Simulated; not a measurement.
in.yaml

```yaml
crystal:
  periodic: [false, false, false]
  atoms:
    - {symbol: Mg, position_ang: [0.000000, 0.000000, 0.000000]}
    - {symbol: Mg, position_ang: [0.000000, 0.000000, 8.329000]}
basis:
  gaussian: {orbitals: cc-pVQZ}
total_charge: 1
magnetization: {spin_polarized: false, initial_magnetization: 1}
correlation: {method: fci, electrons: outside_noble_gas}
```

```sh
$ dft run in.yaml --threads 1 --pin off --events-out ev --progress --plain --max-ram 2393MiB
```

Log:

```
1080 factors; integrals over basis functions are off by at most 1.7e-7 eV
mean field evaluation 1: about -10856.7709 eV, gradient 1.1e0 eV
mean field evaluation 2: about -10856.7709 eV, gradient 1.1e0 eV
mean field evaluation 4: about -10856.7986 eV, gradient 2.9e-1 eV
mean field evaluation 8: about -10856.7998 eV, gradient 3.8e-6 eV
mean field evaluation 16: about -10856.9717 eV, gradient 4.8e-4 eV
mean field evaluation 32: about -10856.7858 eV, gradient 9.1e-7 eV
mean field evaluation 64: about -10856.7858 eV, gradient 9.5e-7 eV
mean field -10856.97174459 eV, -398.9863524940 hartree, gradient 1.4e-6 eV, S^2 0.750000; 9 other end points of the search recorded, 0 dependent functions left out
mean field evaluation 96: about -10856.9687 eV, gradient 1.1e-1 eV
mean field evaluation 128: about -10856.8801 eV, gradient 2.5e-1 eV
determinant -10856.79984448 eV, -398.9800352816 hartree, with singles and doubles -10857.88317930 eV, -399.0198471016 hartree
determinant -10856.78581389 eV, -398.9795196668 hartree, with singles and doubles -10857.86930595 eV, -399.0193372657 hartree
determinant -10856.79984448 eV, -398.9800352816 hartree, with singles and doubles -10857.88593958 eV, -399.0199485400 hartree
determinant -10856.78581389 eV, -398.9795196668 hartree, with singles and doubles -10857.87250843 eV, -399.0194549543 hartree
10 core orbitals not correlated: weight in the atoms' cores, before any rotation towards them, 1.000 or more for the frozen orbitals, at most 0.000 for the correlated occupied ones
reference -10856.79984448 eV, -398.9800352816 hartree; 2, 1 occupied and 106, 107 virtual orbitals, 1080 factors
Error: with vectors over 80346 determinants and the model space of their search the run needs 2.43 GiB of the host's memory, and 2.33 GiB are given
refused for memory
```

The run gave no result to rely on (out of memory).

Ran on 1 thread of Arm Neoverse V2, shared host: 29 s wall, 1 GiB peak host memory.
